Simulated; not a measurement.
# C2H4O3S: rotation by 180° about the C2–S4 bond

How high is the barrier for the rotation by 180° about the C2–S4 bond? Relax the two ends, then run a nudged elastic band between them. SMILES of the start: O=C(O)SCO.

All numbers below are computed with an electronic-structure code (RKS PBE-D4/def2-SVP).

**1. The structure to begin with**

Bond lengths: O1–C2 1.266 Å, C2–O3 1.336 Å, C2–S4 1.676 Å, S4–C5 1.776 Å, C5–O6 1.438 Å, O3–H7 1.035 Å, C5–H8 1.058 Å, C5–H9 1.069 Å, O6–H10 0.996 Å. Angles: O1–C2–O3 119.0°, O1–C2–S4 126.1°, O3–C2–S4 114.9°, C2–O3–H7 102.7°, C2–S4–C5 103.4°, S4–C5–O6 110.3°, S4–C5–H8 112.4°, S4–C5–H9 107.8°, O6–C5–H8 106.6°, O6–C5–H9 108.8°, H8–C5–H9 110.8°, C5–O6–H10 104.6°.

Coordinates:

```xyz
10

O     0.2780   -1.4748    2.1570
C     0.0690   -0.5897    1.2761
O     1.0210    0.3141    1.0270
S    -1.3053   -0.4475    0.3268
C    -0.6589   -0.0054   -1.2673
O    -0.2281    1.3670   -1.2693
H     1.7570    0.0639    1.7108
H    -1.3808   -0.0972   -2.0354
H     0.1850   -0.6325   -1.4623
H     0.3463    1.4509   -0.4603
```

**2. End point A**

input.yaml

```yaml
crystal:
  periodic: [false, false, false]
  atoms:
    - { symbol: O, position_ang: [0.278, -1.4748, 2.157] }
    - { symbol: C, position_ang: [0.069, -0.5897, 1.2761] }
    - { symbol: O, position_ang: [1.021, 0.3141, 1.027] }
    - { symbol: S, position_ang: [-1.3053, -0.4475, 0.3268] }
    - { symbol: C, position_ang: [-0.6589, -0.0054, -1.2673] }
    - { symbol: O, position_ang: [-0.2281, 1.367, -1.2693] }
    - { symbol: H, position_ang: [1.757, 0.0639, 1.7108] }
    - { symbol: H, position_ang: [-1.3808, -0.0972, -2.0354] }
    - { symbol: H, position_ang: [0.185, -0.6325, -1.4623] }
    - { symbol: H, position_ang: [0.3463, 1.4509, -0.4603] }
basis:
  gaussian: { orbitals: def2-SVP }
hamiltonian:
  xc: pbe
  dispersion: d4
relax:
  f_tol: 0.015
  max_steps: 40
output:
  orbitals: {}
```

Command:

```
$ dft run input.yaml --threads 2 --pin off --max-ram 3072MiB --backend cpu --events-out ev --progress --plain --runs-dir out
```

What it wrote (excerpt; [...] marks lines left out):

```text
Warning: RAYON_NUM_THREADS=2 ignored (pool sized by the plan → 2); use --threads N
[...]
Functional definition: PBE
[...]
1182 factors; their error is unknown
[...]
mean field -19091.91533231 eV, -701.6149474975 hartree, gradient 7.1e-5 eV, S^2 0.000000; 0 other end points of the search recorded, 0 dependent functions left out
[...]
reference -19091.91535957 eV, -701.6149484992 hartree; 28, 28 occupied and 80, 80 virtual orbitals, 1182 factors
relax step   1: F+E_penalty+E_count = -19092.14247349 eV  Δ(F+E_penalty+E_count) = +0.000e0 eV  max|allowed force component| = 3.528e0 eV/Å  Δτ_max = 0.0000 Å  (29 SCF iters, accepted)
[...]
relax step   3: F+E_penalty+E_count = -19092.75787031 eV  Δ(F+E_penalty+E_count) = -1.672e-1 eV  max|allowed force component| = 2.711e0 eV/Å  Δτ_max = 0.1202 Å  (36 SCF iters, accepted)
[...]
relax step   5: F+E_penalty+E_count = -19092.90460174 eV  Δ(F+E_penalty+E_count) = -1.467e-1 eV  max|allowed force component| = 4.243e-1 eV/Å  Δτ_max = 0.0973 Å  (31 SCF iters, accepted)
[...]
relax step   7: F+E_penalty+E_count = -19092.92272183 eV  Δ(F+E_penalty+E_count) = -5.346e-3 eV  max|allowed force component| = 8.391e-2 eV/Å  Δτ_max = 0.0387 Å  (29 SCF iters, accepted)
[...]
relax step   9: F+E_penalty+E_count = -19092.92365393 eV  Δ(F+E_penalty+E_count) = -1.365e-4 eV  max|allowed force component| = 4.615e-2 eV/Å  Δτ_max = 0.0103 Å  (29 SCF iters, accepted)
[...]
relax step  10: F+E_penalty+E_count = -19092.92371211 eV  Δ(F+E_penalty+E_count) = -5.819e-5 eV  max|allowed force component| = 8.844e-3 eV/Å  Δτ_max = 0.0036 Å  (30 SCF iters, accepted)
1182 factors; their error is unknown
[...]
mean field -19092.69933780 eV, -701.6437591679 hartree, gradient 1.2e-5 eV, S^2 0.000000; 1 other end points of the search recorded, 0 dependent functions left out
[...]
reference -19092.69936480 eV, -701.6437601599 hartree; 28, 28 occupied and 80, 80 virtual orbitals, 1182 factors
Total energy: -19092.92373911 eV, -701.6520057637 hartree
Atom 0 at     0.082856    -1.164339     2.468903 Å, force     0.002148     0.000742    -0.004486 eV/Å
Atom 1 at     0.068210    -0.673011     1.363834 Å, force    -0.002634     0.002303     0.008844 eV/Å
Atom 2 at     1.109810     0.072489     0.858784 Å, force     0.003542    -0.001600    -0.002758 eV/Å
Atom 3 at    -1.293643    -0.803869     0.232131 Å, force     0.001596     0.001028    -0.004935 eV/Å
Atom 4 at    -0.605009     0.086566    -1.276199 Å, force    -0.003581    -0.000689     0.002936 eV/Å
Atom 5 at    -0.346396     1.429974    -1.104647 Å, force     0.002368    -0.002377     0.002817 eV/Å
Atom 6 at     1.792160     0.072451     1.565919 Å, force    -0.003094    -0.000513     0.000907 eV/Å
Atom 7 at    -1.417067    -0.035517    -2.021154 Å, force     0.003098    -0.000551     0.001174 eV/Å
Atom 8 at     0.276993    -0.512944    -1.594436 Å, force    -0.001427     0.001154    -0.002446 eV/Å
Atom 9 at     0.415286     1.477000    -0.490036 Å, force    -0.002014     0.000505    -0.002053 eV/Å
Dipole moment:     0.479188     0.118498    -0.264248 e Å
```

Run time: 21 s. Hardware: 2 threads of Arm Neoverse V1, shared host; peak memory 0.14 GiB.

The steps of the relaxation:

| step | energy from step 1 (eV) | largest force component (eV/Å) |
| --- | --- | --- |
| 1 | 0.0000 | 3.5279 |
| 2 | -0.4482 | 4.3785 |
| 3 | -0.6154 | 2.7106 |
| 4x | -0.5782 | 4.0843 |
| 5 | -0.7621 | 0.4243 |
| 6 | -0.7749 | 0.2253 |
| 7 | -0.7802 | 0.0839 |
| 8 | -0.7810 | 0.0365 |
| 9 | -0.7812 | 0.0461 |
| 10 | -0.7812 | 0.0088 |

Step 1 is the start. 1 step was tried and not accepted (marked x).

After: Bond lengths: O1–C2 1.209 Å, C2–O3 1.377 Å, C2–S4 1.776 Å, S4–C5 1.882 Å, C5–O6 1.379 Å, O3–H7 0.983 Å, C5–H8 1.109 Å, C5–H9 1.113 Å, O6–H10 0.980 Å. Angles: O1–C2–O3 123.1°, O1–C2–S4 124.2°, O3–C2–S4 112.7°, C2–O3–H7 105.1°, C2–S4–C5 101.3°, S4–C5–O6 115.5°, S4–C5–H8 102.6°, S4–C5–H9 105.3°, O6–C5–H8 109.2°, O6–C5–H9 114.3°, H8–C5–H9 109.2°, C5–O6–H10 105.7°.

**3. Relaxing end B**

The second end starts from a geometry with the move made by hand.

input.yaml

```yaml
crystal:
  periodic: [false, false, false]
  atoms:
    - { symbol: O, position_ang: [0.278, -1.4748, 2.157] }
    - { symbol: C, position_ang: [0.069, -0.5897, 1.2761] }
    - { symbol: O, position_ang: [1.021, 0.3141, 1.027] }
    - { symbol: S, position_ang: [-1.3053, -0.4475, 0.3268] }
    - { symbol: C, position_ang: [-2.62445, -0.81999, 1.4562] }
    - { symbol: O, position_ang: [-2.6689, -2.23237, 1.72507] }
    - { symbol: H, position_ang: [1.757, 0.0639, 1.7108] }
    - { symbol: H, position_ang: [-3.57338, -0.55531, 1.07017] }
    - { symbol: H, position_ang: [-2.42779, -0.30056, 2.36996] }
    - { symbol: H, position_ang: [-1.73166, -2.47268, 1.96023] }
basis:
  gaussian: { orbitals: def2-SVP }
hamiltonian:
  xc: pbe
  dispersion: d4
relax:
  f_tol: 0.015
  max_steps: 40
```

Command:

```
$ dft run input.yaml --threads 2 --pin off --max-ram 3072MiB --backend cpu --events-out ev --progress --plain --runs-dir out
```

What it wrote (excerpt; [...] marks lines left out):

```text
Warning: RAYON_NUM_THREADS=2 ignored (pool sized by the plan → 2); use --threads N
[...]
[... 1 set-up line as earlier in the session ...]
[...]
1182 factors; their error is unknown
[...]
mean field -19092.03146015 eV, -701.6192151167 hartree, gradient 2.2e-5 eV, S^2 0.000000; 0 other end points of the search recorded, 0 dependent functions left out
[...]
reference -19092.03148792 eV, -701.6192161371 hartree; 28, 28 occupied and 80, 80 virtual orbitals, 1182 factors
relax step   1: F+E_penalty+E_count = -19092.25466215 eV  Δ(F+E_penalty+E_count) = +0.000e0 eV  max|allowed force component| = 3.675e0 eV/Å  Δτ_max = 0.0000 Å  (30 SCF iters, accepted)
[...]
relax step   3: F+E_penalty+E_count = -19093.03704366 eV  Δ(F+E_penalty+E_count) = -1.940e-1 eV  max|allowed force component| = 8.343e-1 eV/Å  Δτ_max = 0.1934 Å  (36 SCF iters, accepted)
[...]
Total energy: -19093.08123270 eV, -701.6577935463 hartree
Atom 0 at     0.001585    -1.253891     2.333778 Å, force     0.000719     0.000352     0.000253 eV/Å
Atom 1 at     0.025164    -0.479866     1.383243 Å, force    -0.005145     0.000200    -0.001549 eV/Å
Atom 2 at     1.149048     0.110365     0.932233 Å, force     0.003235    -0.000687     0.002366 eV/Å
Atom 3 at    -1.374588    -0.000828     0.407349 Å, force     0.001238    -0.000509     0.000179 eV/Å
Atom 4 at    -2.642167    -0.922661     1.470133 Å, force    -0.001577     0.002280     0.001392 eV/Å
Atom 5 at    -2.421821    -2.272977     1.578633 Å, force     0.000663     0.000260     0.000585 eV/Å
Atom 6 at     1.876147    -0.237988     1.494432 Å, force     0.000026     0.000828    -0.001761 eV/Å
Atom 7 at    -3.599414    -0.734027     0.944346 Å, force     0.000748    -0.000599    -0.000309 eV/Å
Atom 8 at    -2.635625    -0.376058     2.440630 Å, force     0.000326    -0.001333    -0.000840 eV/Å
Atom 9 at    -1.584809    -2.346979     2.094554 Å, force    -0.000234    -0.000791    -0.000315 eV/Å
Dipole moment:     0.210410     0.182082     0.152403 e Å
```

Wall time 22 s (2 threads of Arm Neoverse V1, shared host); peak memory 0.14 GiB.

Step by step:

```
step  energy from step 1 (eV)  largest force component (eV/Å)
   1                   0.0000                          3.6749
   2                  -0.5884                          2.0543
   3                  -0.7824                          0.8343
   4                  -0.8191                          0.2149
   5                  -0.8215                          0.3089
   6                  -0.8242                          0.1750
   7                  -0.8263                          0.0486
   8                  -0.8264                          0.0290
   9                  -0.8265                          0.0159
  10                  -0.8265                          0.0051
```

Step 1 is the start.

After: Bond lengths: O1–C2 1.226 Å, C2–O3 1.347 Å, C2–S4 1.772 Å, S4–C5 1.894 Å, C5–O6 1.372 Å, O3–H7 0.983 Å, C5–H8 1.108 Å, C5–H9 1.114 Å, O6–H10 0.986 Å. Angles: O1–C2–O3 123.5°, O1–C2–S4 125.6°, O3–C2–S4 110.9°, C2–O3–H7 105.7°, C2–S4–C5 95.1°, S4–C5–O6 114.6°, S4–C5–H8 103.2°, S4–C5–H9 104.3°, O6–C5–H8 110.1°, O6–C5–H9 114.4°, H8–C5–H9 109.6°, C5–O6–H10 104.6°.

**4. The band**

crystal.atoms is end A as relaxed above, and neb.final_atoms is end B, turned to lie on A. With 7 inner images the band has 9 in all. The start path is listed, through a guess of the saddle.

input.yaml

```yaml
crystal:
  periodic: [false, false, false]
  atoms:
    - { symbol: O, position_ang: [0.082856, -1.164339, 2.468903] }
    - { symbol: C, position_ang: [0.06821, -0.673011, 1.363834] }
    - { symbol: O, position_ang: [1.10981, 0.072489, 0.858784] }
    - { symbol: S, position_ang: [-1.293643, -0.803869, 0.232131] }
    - { symbol: C, position_ang: [-0.605009, 0.086566, -1.276199] }
    - { symbol: O, position_ang: [-0.346396, 1.429974, -1.104647] }
    - { symbol: H, position_ang: [1.79216, 0.072451, 1.565919] }
    - { symbol: H, position_ang: [-1.417067, -0.035517, -2.021154] }
    - { symbol: H, position_ang: [0.276993, -0.512944, -1.594436] }
    - { symbol: H, position_ang: [0.415286, 1.477, -0.490036] }
basis:
  gaussian: { orbitals: def2-SVP }
hamiltonian:
  xc: pbe
  dispersion: d4
neb:
  order_check: false
  images: 7
  f_tol: 0.05
  max_iterations: 60
  final_atoms:
    - { symbol: O, position_ang: [1.25427923, 0.38713429, 0.63044847] }
    - { symbol: C, position_ang: [0.41491407, -0.38827042, 1.07474692] }
    - { symbol: O, position_ang: [0.51991343, -0.99020445, 2.27539194] }
    - { symbol: S, position_ang: [-1.0907845, -0.85458742, 0.26445536] }
    - { symbol: C, position_ang: [-0.71434023, 0.08112238, -1.33828583] }
    - { symbol: O, position_ang: [-0.51322033, 1.42931568, -1.17827486] }
    - { symbol: H, position_ang: [1.35166016, -0.64839549, 2.67219731] }
    - { symbol: H, position_ang: [-1.6173333, -0.09864269, -1.95524985] }
    - { symbol: H, position_ang: [0.15198608, -0.46430916, -1.7772223] }
    - { symbol: H, position_ang: [0.32612538, 1.49563728, -0.66510815] }
  initial_path:
    images:
      - { positions_ang: [[0.082856, -1.164339, 2.468903], [0.06821, -0.673011, 1.363834], [1.10981, 0.072489, 0.858784], [-1.293643, -0.803869, 0.232131], [-0.605009, 0.086566, -1.276199], [-0.346396, 1.429974, -1.104647], [1.79216, 0.072451, 1.565919], [-1.417067, -0.035517, -2.021154], [0.276993, -0.512944, -1.594436], [0.415286, 1.477, -0.490036]] }
      - { positions_ang: [[0.33915013, -1.21031141, 2.05544459], [0.11552803, -0.62438131, 1.31438909], [0.96599034, 0.13368968, 1.19482891], [-1.27365232, -0.64782918, 0.27911419], [-0.64853353, 0.06023805, -1.28077017], [-0.29335425, 1.38377273, -1.21111647], [1.70818877, 0.04614131, 1.80412292], [-1.46891034, -0.03930115, -1.9983782], [0.18400948, -0.58602811, -1.57899584], [0.45478371, 1.43280941, -0.57554004]] }
      - { positions_ang: [[0.59544425, -1.25628383, 1.64198618], [0.16284607, -0.57575163, 1.26494418], [0.82217067, 0.19489035, 1.53087383], [-1.25366164, -0.49178935, 0.32609738], [-0.69205806, 0.0339101, -1.28534134], [-0.2403125, 1.33757145, -1.31758593], [1.62421753, 0.01983161, 2.04232685], [-1.52075369, -0.04308531, -1.9756024], [0.09102595, -0.65911221, -1.56355568], [0.49428141, 1.38861881, -0.66104407]] }
      - { positions_ang: [[0.85173838, -1.30225624, 1.22852778], [0.2101641, -0.52712194, 1.21549928], [0.67835101, 0.25609103, 1.86691874], [-1.23367096, -0.33574953, 0.37308057], [-0.73558259, 0.00758215, -1.28991251], [-0.18727075, 1.29137018, -1.4240554], [1.5402463, -0.00647808, 2.28053077], [-1.57259703, -0.04686946, -1.9528266], [-0.00195757, -0.73219632, -1.54811552], [0.53377912, 1.34442822, -0.74654811]] }
      - { positions_ang: [[1.10803251, -1.34822866, 0.81506937], [0.25748213, -0.47849226, 1.16605437], [0.53453134, 0.3172917, 2.20296366], [-1.21368028, -0.1797097, 0.42006377], [-0.77910712, -0.0187458, -1.29448369], [-0.134229, 1.24516891, -1.53052487], [1.45627507, -0.03278778, 2.5187347], [-1.62444037, -0.05065362, -1.9300508], [-0.0949411, -0.80528043, -1.53267536], [0.57327682, 1.30023762, -0.83205215]] }
      - { positions_ang: [[1.14459419, -0.91438792, 0.76891415], [0.29684012, -0.4559368, 1.14322751], [0.53087687, -0.00958234, 2.22107073], [-1.18295633, -0.34842913, 0.38116166], [-0.7629154, 0.00622124, -1.30543422], [-0.22897683, 1.2912056, -1.44246237], [1.43012134, -0.18668971, 2.55710035], [-1.62266361, -0.06265088, -1.93635056], [-0.0332093, -0.72003761, -1.5938121], [0.51148896, 1.34908754, -0.79031615]] }
      - { positions_ang: [[1.18115587, -0.48054718, 0.72275892], [0.3361981, -0.43338134, 1.12040065], [0.52722239, -0.33645638, 2.2391778], [-1.15223239, -0.51714856, 0.34225956], [-0.74672367, 0.03118829, -1.31638476], [-0.32372467, 1.3372423, -1.35439987], [1.40396761, -0.34059163, 2.595466], [-1.62088684, -0.07464815, -1.94265032], [0.02852249, -0.6347948, -1.65494883], [0.4497011, 1.39793745, -0.74858015]] }
      - { positions_ang: [[1.21771755, -0.04670644, 0.6766037], [0.37555609, -0.41082588, 1.09757378], [0.52356791, -0.66333041, 2.25728487], [-1.12150845, -0.68586799, 0.30335746], [-0.73053195, 0.05615533, -1.3273353], [-0.4184725, 1.38327899, -1.26633737], [1.37781388, -0.49449356, 2.63383166], [-1.61911007, -0.08664542, -1.94895009], [0.09025429, -0.54955198, -1.71608557], [0.38791324, 1.44678737, -0.70684415]] }
      - { positions_ang: [[1.25427923, 0.38713429, 0.63044847], [0.41491407, -0.38827042, 1.07474692], [0.51991343, -0.99020445, 2.27539194], [-1.0907845, -0.85458742, 0.26445536], [-0.71434023, 0.08112238, -1.33828583], [-0.51322033, 1.42931568, -1.17827486], [1.35166016, -0.64839549, 2.67219731], [-1.6173333, -0.09864269, -1.95524985], [0.15198608, -0.46430916, -1.7772223], [0.32612538, 1.49563728, -0.66510815]] }
```

Command:

```
$ dft run input.yaml --threads 2 --pin off --max-ram 3072MiB --backend cpu --events-out ev --progress --plain --runs-dir out
```

What it wrote (excerpt; [...] marks lines left out):

```text
Warning: RAYON_NUM_THREADS=2 ignored (pool sized by the plan → 2); use --threads N
[...]
[... 1 set-up line as earlier in the session ...]
[...]
1182 factors; their error is unknown
[...]
mean field -19092.69934877 eV, -701.6437595708 hartree, gradient 2.1e-5 eV, S^2 0.000000; 0 other end points of the search recorded, 0 dependent functions left out
[...]
reference -19092.69937571 eV, -701.6437605607 hartree; 28, 28 occupied and 80, 80 virtual orbitals, 1182 factors
1182 factors; their error is unknown
[...]
mean field -19092.85605806 eV, -701.6495185312 hartree, gradient 3.5e-5 eV, S^2 0.000000; 0 other end points of the search recorded, 0 dependent functions left out
[...]
reference -19092.85608554 eV, -701.6495195408 hartree; 28, 28 occupied and 80, 80 virtual orbitals, 1182 factors
NEB end point (image 0): max|allowed force component| = 8.810e-3 eV/Å (the criterion of neb.relax_end_points is 1.000e-2)
[...]
Atom 0 at     0.783317    -1.737831     1.199134 Å, force     0.006520    -0.007124     0.002976 eV/Å
Atom 1 at     0.212034    -0.673361     1.207730 Å, force    -0.010861    -0.001694    -0.015048 eV/Å
Atom 2 at     0.714281     0.451586     1.778797 Å, force     0.005821     0.010795     0.005684 eV/Å
Atom 3 at    -1.400813    -0.322205     0.429968 Å, force    -0.004258    -0.002603     0.010003 eV/Å
Atom 4 at    -0.673796     0.054061    -1.253743 Å, force     0.012565     0.019275    -0.011219 eV/Å
Atom 5 at    -0.190097     1.344329    -1.405965 Å, force    -0.003426    -0.015374     0.005587 eV/Å
Atom 6 at     1.568890     0.181773     2.189927 Å, force    -0.003539    -0.001148    -0.000578 eV/Å
Atom 7 at    -1.525289    -0.080299    -1.949995 Å, force    -0.002635    -0.001955     0.002456 eV/Å
Atom 8 at     0.075373    -0.748928    -1.444846 Å, force    -0.001026    -0.002678     0.001290 eV/Å
Atom 9 at     0.519299     1.479674    -0.747908 Å, force     0.000838     0.002507    -0.001152 eV/Å
Dipole moment:     0.382347     0.156644     0.064124 e Å
this run last wrote the band of iteration 11 to <dir>
```

Run time: 2.7 min. Hardware: 2 threads of Arm Neoverse V1, shared host; peak memory 0.14 GiB.

**5. The band, image by image**

Images 0 and 8 are the ends. Energies count from image 0; the path length is the program's own measure over all atoms.

| image | path (Å) | energy (eV) | dihedral O1–C2–S4–C5 (°) | band force (eV/Å) |
| --- | --- | --- | --- | --- |
| 0 | 0.000 | 0.0000 | -177 | - |
| 1 | 0.759 | 0.0951 | -149 | 0.006 |
| 2 | 1.518 | 0.3085 | -117 | 0.016 |
| 3* | 2.277 | 0.4310 | -86 | 0.019 |
| 4 | 2.914 | 0.3485 | -62 | 0.011 |
| 5 | 3.550 | 0.1776 | -40 | 0.022 |
| 6 | 4.187 | 0.0264 | -20 | 0.031 |
| 7 | 4.823 | -0.0866 | -4 | 0.038 |
| 8 | 5.459 | -0.1575 | 5 | - |

The star marks the climbing image.

image, energy (eV) and a bar:
```
        0      0.000 ########
        1      0.095 #############
        2      0.308 ########################
        3      0.431 ##############################
        4      0.349 ##########################
        5      0.178 #################
        6      0.026 #########
        7     -0.087 ####
        8     -0.157
```

The top of the band by iteration:

```
iteration  highest image above image 0 (eV)  largest band force (eV/Å)
        1                           20.8349                     92.727
        2                            4.7242                     21.481
        3                            2.1169                     11.990
        4                            0.7486                      4.385
        5                            0.4963                      1.421
        6                            0.4339                      0.737
        7                            0.4251                      0.540
        8                            0.4206                      0.209
        9                            0.4314                      0.124
       10                            0.4311                      0.054
       11                            0.4310                      0.038
```

The band as a trajectory file:

```xyz
10
image=0 dE=0.0000
O     0.083   -1.164    2.469
C     0.068   -0.673    1.364
O     1.110    0.072    0.859
S    -1.294   -0.804    0.232
C    -0.605    0.087   -1.276
O    -0.346    1.430   -1.105
H     1.792    0.072    1.566
H    -1.417   -0.036   -2.021
H     0.277   -0.513   -1.594
H     0.415    1.477   -0.490
10
image=1 dE=0.0951
O     0.305   -1.534    2.192
C     0.098   -0.706    1.337
O     0.959    0.336    1.087
S    -1.356   -0.644    0.305
C    -0.626    0.087   -1.271
O    -0.226    1.403   -1.230
H     1.703    0.211    1.719
H    -1.468   -0.016   -1.984
H     0.174   -0.633   -1.557
H     0.519    1.445   -0.595
10
image=2 dE=0.3085
O     0.558   -1.751    1.718
C     0.146   -0.707    1.272
O     0.819    0.476    1.402
S    -1.407   -0.474    0.377
C    -0.648    0.076   -1.253
O    -0.175    1.370   -1.319
H     1.629    0.254    1.919
H    -1.497   -0.034   -1.958
H     0.107   -0.709   -1.489
H     0.551    1.447   -0.667
10
image=3 dE=0.4310
O     0.783   -1.738    1.199
C     0.212   -0.673    1.208
O     0.714    0.452    1.779
S    -1.401   -0.322    0.430
C    -0.674    0.054   -1.254
O    -0.190    1.344   -1.406
H     1.569    0.182    2.190
H    -1.525   -0.080   -1.950
H     0.075   -0.749   -1.445
H     0.519    1.480   -0.748
10
image=4 dE=0.3485
O     0.933   -1.561    0.876
C     0.259   -0.601    1.176
O     0.632    0.339    2.074
S    -1.356   -0.177    0.462
C    -0.692    0.035   -1.272
O    -0.199    1.310   -1.512
H     1.502    0.036    2.424
H    -1.558   -0.127   -1.942
H     0.046   -0.787   -1.413
H     0.517    1.483   -0.870
10
image=5 dE=0.1776
O     1.197   -1.240    0.591
C     0.347   -0.561    1.130
O     0.507    0.051    2.323
S    -1.288   -0.188    0.468
C    -0.708    0.052   -1.288
O    -0.313    1.359   -1.542
H     1.407   -0.205    2.629
H    -1.577   -0.174   -1.934
H     0.087   -0.715   -1.437
H     0.424    1.569   -0.936
10
image=6 dE=0.0264
O     1.425   -0.730    0.453
C     0.422   -0.507    1.105
O     0.409   -0.353    2.445
S    -1.238   -0.310    0.459
C    -0.720    0.074   -1.291
O    -0.458    1.420   -1.504
H     1.341   -0.481    2.731
H    -1.583   -0.216   -1.922
H     0.145   -0.598   -1.484
H     0.340    1.648   -0.988
10
image=7 dE=-0.0866
O     1.434   -0.092    0.474
C     0.435   -0.439    1.083
O     0.417   -0.741    2.398
S    -1.198   -0.587    0.388
C    -0.724    0.076   -1.299
O    -0.529    1.444   -1.339
H     1.342   -0.626    2.709
H    -1.583   -0.191   -1.944
H     0.174   -0.511   -1.590
H     0.315    1.615   -0.876
10
image=8 dE=-0.1575
O     1.254    0.387    0.630
C     0.415   -0.388    1.075
O     0.520   -0.990    2.275
S    -1.091   -0.855    0.264
C    -0.714    0.081   -1.338
O    -0.513    1.429   -1.178
H     1.352   -0.648    2.672
H    -1.617   -0.099   -1.955
H     0.152   -0.464   -1.777
H     0.326    1.496   -0.665
```

[end of part 1 of 2]
